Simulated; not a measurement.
For hcp Pt (model structure), LDA (PAW) gives:

| Item | Result |
|---|---|
| equilibrium lattice constant a | 2.716 Å |
| c axis length | 4.655 Å |

Question: What does HSE06 (PAW) give for the same quantities?

Answer: 
- lattice constant a: 2.716 Å (stays essentially unchanged)
- lattice parameter c: 4.783 Å (rises by 2.7 %)

Changes are worked out from the printed values.

Unless a cell is named, each level is at its own relaxed cell (LDA 14.87, HSE06 15.28 Å³/atom).

Levels without +SOC leave out spin–orbit coupling, which shifts energies and cells of such heavy elements.

Caveats: the k meshes differ (LDA 30×30×16, HSE06 12×12×6), and hybrids on metals are sensitive to the mesh, so part of the change in c may come from it. Both levels leave the crystal metallic. The program's density-functional and Hartree–Fock values are scalar-relativistic unless marked +SOC, with PAW data made under PBE.

A model structure was made by putting elements into a prototype or built by hand; it is no filed structure, need not be a known phase, and can be a saddle point held by its symmetry.
